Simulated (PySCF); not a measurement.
Cost against size for one kind of job: PBE0-D3(BJ)/def2-SVP geometry optimisation, gas phase in PySCF; work: geometry optimisation from a GFN2-xTB start. Hardware: one thread, x86-64 server, shared host. The host was shared with other jobs, so the times are rough.

```csv
species (SMILES),atoms,electrons,basis functions,SCF cycles,gradient evaluations,wall time
[PH2]=S (doublet state),4,33,46,37,5,7.4 s
FC1=CC1,7,30,71,67,11,12 s
[F][Ni-2]([F])([F])[F] (charge -2 and triplet state),5,66,87,631,14,?
Bc1ccsc1,11,50,113,47,7,25 s
C[N]=[Mo-2]([Cl])([Cl])([Cl])([Cl])[Cl] (charge -2 and doublet state),11,145,164,230,24,?
C#C[C@@H]1CC(F)=C(F)[S@]1=O,14,82,164,67,8,2.7 min
C=CCCCCCC,24,64,192,31,5,75 s
C=C(C)C(C)(C)CC,24,64,192,48,8,5.1 min
C=CCC(C)(C)CC,24,64,192,31,5,62 s
```

Question: Estimate the withheld figures.

Answer: `[F][Ni-2]([F])([F])[F]`: 2.5 min; `C[N]=[Mo-2]([Cl])([Cl])([Cl])([Cl])[Cl]`: 8.6 min.

Question: With all rows, how does the wall time grow with the number of basis functions N?

Answer: A straight line through log(time) against log(N) has slope 2.1 between N = 46 and 192, and the rows scatter about it by a factor of about 2.8 (standard error of the fit). This is a fit to these rows, whose iteration counts differ, not the method's formal scaling.

Question: Which species took longest, and how many times the shortest run?

Answer: `C[N]=[Mo-2]([Cl])([Cl])([Cl])([Cl])[Cl]`, at 8.6 min: about 70 times the shortest (7.4 s).
